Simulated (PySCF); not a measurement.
# CH3NO (SMILES N=CO): a chain of runs

Aim: a structure relaxation (PBE50/6-31G*), then vibrational wavenumbers, then the energy (MP2/aug-pc-2), then the excited states (EOM-CCSD/jun-cc-pV(D+d)Z) of CH3NO. The job is set up through a Python script.

Program for the calculation: PySCF 2.14.0.

## 1. The structure to begin with

The species is CH3NO (6 atoms), typed as a singlet with charge 0. As SMILES, `N=CO`. Geometry: a rough force-field guess. The run starts from this shape.

Bond lengths: N1–C2 1.242 Å, C2–O3 1.301 Å, N1–H4 1.028 Å, C2–H5 1.114 Å, O3–H6 0.961 Å. Angles: N1–C2–O3 115.9°, N1–C2–H5 128.7°, O3–C2–H5 115.4°, C2–N1–H4 105.4°, C2–O3–H6 109.5°.

## 2. A geometry optimisation at PBE50/6-31G(d) (density fitting with cc-pvqz-jkfit, Cartesian functions, max memory mb 1860) (run 1)

run.py

```python
from pyscf import gto, dft
from pyscf.geomopt.geometric_solver import kernel as optimise

molecule = gto.Mole()
molecule.atom = [
    ('N', (-0.929300, -0.343000, -0.051300)),
    ('C', (0.219200, 0.090400, -0.239100)),
    ('O', (0.963900, 0.203600, 0.821600)),
    ('H', (-1.381800, -0.325100, -0.974400)),
    ('H', (0.716200, 0.351800, -1.201700)),
    ('H', (0.453900, -0.041700, 1.598600)),
]
molecule.cart = True
molecule.max_memory = 1860
molecule.spin = 0
molecule.verbose = 3
molecule.basis = '6-31g*'
molecule.build()

mf = dft.RKS(molecule, xc='pbe50')
mf = mf.density_fit(auxbasis='cc-pvqz-jkfit')
converged, mol_eq = optimise(mf, maxsteps=100, convergence_set='GAU_TIGHT')
print('converged:', converged)
print(mol_eq.tostring())

mf.reset(mol_eq)
molecule = mol_eq
mf.kernel()
e_final = mf.e_tot
print('Final energy', e_final)
```

On the command line:

```
$ OMP_NUM_THREADS=1 python run.py
```

The program printed:

```text
convergence_set           GAU_TIGHT
maxiter                   100
----------------------------------------------------------
Custom engine selected.
Bonds will be generated from interatomic distances less than 1.20 times sum of covalent radii
18 internal coordinates being used (instead of 18 Cartesians)
Internal coordinate system (atoms numbered from 1):
Distance 1-2
Distance 1-4
Distance 2-3
Distance 2-5
Distance 3-6
Angle 2-1-4
Angle 1-2-5
Angle 3-2-5
Angle 2-3-6
Out-of-Plane 2-1-3-5
Dihedral 4-1-2-3
Dihedral 4-1-2-5
Dihedral 1-2-3-6
Dihedral 5-2-3-6
Translation-X 1-6
Translation-Y 1-6
Translation-Z 1-6
Rotation-A 1-6
Rotation-B 1-6
Rotation-C 1-6
> ===== Optimization Info: ====
> Job type: Energy minimization
> Maximum number of optimization cycles: 100
> Initial / maximum trust radius (Angstrom): 0.100 / 0.300
> Convergence Criteria:
> Will converge when all 5 criteria are reached:
>  |Delta-E| < 1.00e-06
>  RMS-Grad  < 1.00e-05
>  Max-Grad  < 1.50e-05
>  RMS-Disp  < 4.00e-05
>  Max-Disp  < 6.00e-05
> === End Optimization Info ===

[... 10 lines left out ...]
WARN: Mole.unit (angstrom) is changed to Bohr
[... 12 lines left out ...]
Step    0 : Gradient = 3.417e-02/5.898e-02 (rms/max) Energy = -169.6764833323
[... 34 lines left out ...]
converged SCF energy = -169.683437890382
[... 45 lines left out ...]
converged SCF energy = -169.683661688942
[... 45 lines left out ...]
converged SCF energy = -169.683688240948
[... 45 lines left out ...]
converged SCF energy = -169.683688264217
[... 45 lines left out ...]
converged SCF energy = -169.683688284356
[... 46 lines left out ...]
converged SCF energy = -169.683688369142
[... 45 lines left out ...]
converged SCF energy = -169.68368850463
[... 45 lines left out ...]
converged SCF energy = -169.683688596461
[... 35 lines left out ...]
Converged! =D
[... 1 line left out ...]
converged: True
N          -0.97038635       -0.33109865       -0.11545905
C           0.21351841        0.06720151       -0.21626790
O           1.00627863        0.19891024        0.83964487
H          -1.42089596       -0.36979383       -1.01620102
H           0.74038804        0.34800571       -1.12289408
H           0.48757970       -0.06237204        1.60700370
converged SCF energy = -169.683688602818
Final energy -169.6836886028183
```

Wall time 38 s (1 thread of Arm Neoverse V2, shared host); peak memory 0.54 GiB.

The path in brief:

```csv
step,energy from the first frame kept (eV),largest force (eV/Å)
0,0.0000,3.0329
1,-0.1165,1.8580
2,-0.1892,0.8581
3,-0.1955,0.1100
4,-0.1953,0.1689
5,-0.1960,0.0231
6,-0.1961,0.0057
7,-0.1961,0.0011
8,-0.1961,0.0008
9,-0.1961,0.0029
10,-0.1961,0.0089
11,-0.1961,0.0157
12,-0.1961,0.0188
13,-0.1961,0.0164
14,-0.1961,0.0117
15,-0.1961,0.0040
16,-0.1961,0.0005
17,-0.1961,0.0005
```

After the run. Bond lengths: N1–C2 1.253 Å, C2–O3 1.327 Å, N1–H4 1.008 Å, C2–H5 1.086 Å, O3–H6 0.962 Å. Angles: N1–C2–O3 122.1°, N1–C2–H5 127.4°, O3–C2–H5 110.4°, C2–N1–H4 111.3°, C2–O3–H6 106.6°.

## 3. The harmonic vibrations at PBE50/6-31G(d) (density fitting with cc-pvqz-jkfit, Cartesian functions, max memory mb 1860) (run 2)

input.py

```python
from pyscf import gto, dft, symm
from pyscf.hessian import thermo

molecule = gto.M(
    atom=[
    ('N', (-1.078688, -0.314828, -0.308235)),
    ('C', (0.105216, 0.083473, -0.409044)),
    ('O', (0.897977, 0.215181, 0.646869)),
    ('H', (-1.529198, -0.353523, -1.208977)),
    ('H', (0.632086, 0.364277, -1.315670)),
    ('H', (0.379278, -0.046101, 1.414228)),
],
    verbose=3,
    charge=0,
    cart=True,
    spin=0,
    max_memory=1860,
    basis='6-31g*',
)

mf = dft.RKS(molecule)
mf.xc = 'pbe50'
mf = mf.density_fit(auxbasis='cc-pvqz-jkfit')
mf.kernel()

etot = mf.e_tot
print(f'total energy: {etot:.8f} hartree')
hess = mf.Hessian().kernel()
modes = thermo.harmonic_analysis(molecule, hess)
thermo.dump_normal_mode(molecule, modes)
symm.geom.TOLERANCE = 1e-3  # for the symmetry number
th = thermo.thermo(mf, modes['freq_au'], 1200, 101325)
thermo.dump_thermo(molecule, th)
```

On the command line:

```
$ OMP_NUM_THREADS=1 python input.py
```

The program printed:

```text
converged SCF energy = -169.683688602793
total energy: -169.68368860 hartree
[... 66 lines left out ...]
Gibbs free energy [Eh] -169.76465
```

Run time: 33 s. Hardware: 1 thread of Arm Neoverse V2, shared host; peak memory 0.74 GiB.

## 4. The energy at MP2/aug-pc-2 (density fitting with aug-cc-pvtz-jkfit, max memory mb 1860) (run 3)

run.py

```python
# N=CO
from pyscf import gto, mp

mol = gto.M(
    atom='''
N     -0.970386    -0.331099    -0.115459
C      0.213518     0.067202    -0.216268
O      1.006279     0.198910     0.839645
H     -1.420896    -0.369794    -1.016201
H      0.740388     0.348006    -1.122894
H      0.487580    -0.062372     1.607004
''',
    spin=0,
    verbose=4,
    basis='aug-pc-2',
    max_memory=1860,
    charge=0,
)

calc0 = mol.RHF()
calc0 = calc0.density_fit(auxbasis='aug-cc-pvtz-jkfit')
calc0.kernel()

pt = mp.MP2(calc0, frozen=3).run()
e_final = pt.e_tot
print('E(%s) = %.9f' % ('MP2', e_final))
dip = calc0.dip_moment()
pop, q = calc0.mulliken_pop()
```

On the command line:

```
$ OMP_NUM_THREADS=1 python run.py
```

The program printed:

```text
PySCF version 2.14.0

[... 63 lines left out ...]
converged SCF energy = -168.988143140817
[... 9 lines left out ...]
Dipole moment(X, Y, Z, Debye):  0.42923,  0.26980, -1.07817
[... 175 lines left out ...]
pop of  4 H 3dxy          0.00020
pop of  4 H 3dyz          0.00041
pop of  4 H 3dz^2         0.00090
pop of  4 H 3dxz          0.00103
pop of  4 H 3dx2-y2       0.00017
pop of  4 H 4dxy          0.00035
pop of  4 H 4dyz         -0.00108
pop of  4 H 4dz^2         0.00569
pop of  4 H 4dxz          0.00271
pop of  4 H 4dx2-y2      -0.00346
pop of  5 H 1s            0.38831
pop of  5 H 2s            0.31310
pop of  5 H 3s           -0.07702
pop of  5 H 4s            0.00531
pop of  5 H 2px           0.00556
pop of  5 H 2py           0.00369
pop of  5 H 2pz           0.00979
pop of  5 H 3px           0.01917
pop of  5 H 3py           0.01822
pop of  5 H 3pz           0.02815
pop of  5 H 4px           0.02134
pop of  5 H 4py          -0.00161
pop of  5 H 4pz          -0.00173
pop of  5 H 3dxy          0.00078
pop of  5 H 3dyz          0.00162
pop of  5 H 3dz^2         0.00220
pop of  5 H 3dxz          0.00291
pop of  5 H 3dx2-y2       0.00071
pop of  5 H 4dxy          0.00150
pop of  5 H 4dyz          0.00092
pop of  5 H 4dz^2        -0.00161
pop of  5 H 4dxz          0.00139
pop of  5 H 4dx2-y2       0.00033
 ** Mulliken atomic charges  **
charge of    0N =     -0.73120
charge of    1C =      1.42190
charge of    2O =     -0.87800
charge of    3H =     -0.10178
charge of    4H =      0.03210
charge of    5H =      0.25697
```

Wall time 2.9 s (1 thread of Arm Neoverse V2, shared host); peak memory 0.27 GiB.

## 5. The vertical excitations at EOM-CCSD/jun-cc-pV(D+d)Z (sfX2C, max memory mb 1860, root kind ee, spin of roots triplet) (run 4)

mol.xyz

```xyz
6

N     -0.970386    -0.331099    -0.115459
C      0.213518     0.067202    -0.216268
O      1.006279     0.198910     0.839645
H     -1.420896    -0.369794    -1.016201
H      0.740388     0.348006    -1.122894
H      0.487580    -0.062372     1.607004
```

run.py

```python
import numpy
from pyscf import gto, scf, cc

mol = gto.M(
    atom='mol.xyz',
    max_memory=1860,
    verbose=4,
    basis='jun-cc-pv(d+d)z',
)

mf = scf.RHF(mol)
mf = mf.sfx2c1e()
mf.kernel()

mycc = cc.CCSD(mf, frozen=3)
mycc.kernel()
energy = mycc.e_tot
print('E = %.10f Eh' % energy)

e, vec = mycc.eomee_ccsd_triplet(nroots=5)
roots = numpy.atleast_1d(e) * 27.211386
print('EOM-EE-CCSD roots (eV)')
for i, w in enumerate(roots, 1):
    print('%3d %10.4f' % (i, w))
```

On the command line:

```
$ OMP_NUM_THREADS=1 python run.py
```

The program printed:

```text
PySCF version 2.14.0

[... 66 lines left out ...]
converged SCF energy = -169.029861118157
[... 12 lines left out ...]
Init t2, MP2 energy = -169.518311626522  E_corr(MP2) -0.488450508365632
[... 13 lines left out ...]
CCSD converged
[... 3 lines left out ...]
******** <class 'pyscf.cc.eom_rccsd.EOMEETriplet'> ********
max_space = 20
max_cycle = 50
conv_tol = 1e-07
partition = None
EOM-CCSD root 0 E = 0.2030302362859015  qpwt = 0.960963  conv = True
EOM-CCSD root 1 E = 0.229285883757874  qpwt = 0.940541  conv = True
EOM-CCSD root 2 E = 0.2710670695307038  qpwt = 0.936276  conv = True
EOM-CCSD root 3 E = 0.2722508364254252  qpwt = 0.935252  conv = True
EOM-CCSD root 4 E = 0.2882037024837357  qpwt = 0.934537  conv = True
EOM-EE-CCSD roots (eV)
  1     5.5247
  2     6.2392
  3     7.3761
  4     7.4083
  5     7.8424
```

Run time: 59 s. Hardware: 1 thread of Arm Neoverse V2, shared host; peak memory 0.37 GiB.

The roots found:

```csv
excited state,energy (eV)
1,5.525
2,6.239
3,7.376
4,7.408
5,7.842
```

## 6. Summary of results

| quantity | value |
| --- | --- |
| run 1, PBE50/6-31G*: total energy at the end | -169.68369 Eh |
| run 1, PBE50/6-31G*: dipole moment | 1.08 D |
| run 1, PBE50/6-31G*: HOMO energy | -9.34 eV |
| run 1, PBE50/6-31G*: LUMO energy | 2.14 eV |
| run 1, PBE50/6-31G*: HOMO–LUMO gap | 11.49 eV |
| run 2, PBE50/6-31G*: lowest harmonic wavenumber | 613 cm⁻¹ |
| run 2, PBE50/6-31G*: highest harmonic wavenumber | 3891 cm⁻¹ |
| run 2, PBE50/6-31G*: zero-point energy | 127.4 kJ/mol |
| run 2, PBE50/6-31G*: ideal-gas entropy at 1200 K (symmetry number 1 as used) | 84.5 cal/(mol K) |
| run 3, MP2/aug-pc-2: total energy | -169.58761 Eh |
| run 3, MP2/aug-pc-2: dipole moment (Hartree–Fock density) | 1.19 D |
| run 3, MP2/aug-pc-2: HOMO energy (Hartree–Fock orbitals) | -11.46 eV |
| run 3, MP2/aug-pc-2: LUMO energy (Hartree–Fock orbitals) | 0.65 eV |
| run 3, MP2/aug-pc-2: HOMO–LUMO gap (Hartree–Fock orbitals) | 12.11 eV |
| run 3, MP2/aug-pc-2: correlation energy (3 core orbitals frozen) | -599.5 mEh |
| run 4, EOM-CCSD/jun-cc-pV(D+d)Z: ground-state or mean-field energy | -169.53745 Eh |
| run 4, EOM-CCSD/jun-cc-pV(D+d)Z: dipole moment (Hartree–Fock density) | 1.30 D |
| run 4, EOM-CCSD/jun-cc-pV(D+d)Z: HOMO energy (Hartree–Fock orbitals) | -11.46 eV |
| run 4, EOM-CCSD/jun-cc-pV(D+d)Z: LUMO energy (Hartree–Fock orbitals) | 1.98 eV |
| run 4, EOM-CCSD/jun-cc-pV(D+d)Z: HOMO–LUMO gap (Hartree–Fock orbitals) | 13.43 eV |
| run 4, EOM-CCSD/jun-cc-pV(D+d)Z: correlation energy (3 core orbitals frozen) | -507.6 mEh |
| run 4, EOM-CCSD/jun-cc-pV(D+d)Z: T1 diagnostic | 0.015 |
| run 4, EOM-CCSD/jun-cc-pV(D+d)Z: lowest triplet excitation energy | 5.52 eV |

The optimisation (run 1, PBE50/6-31G*) took 17 steps and changed the energy by -0.196 eV. All 12 modes are real, so the shape is a minimum at this level. Mulliken charges (run 2, PBE50/6-31G*) run from -0.65 on N1 to +0.45 on H6. Mulliken charges (run 4, EOM-CCSD/jun-cc-pV(D+d)Z) of the mean-field density run from -0.46 on N1 to +0.28 on C2.
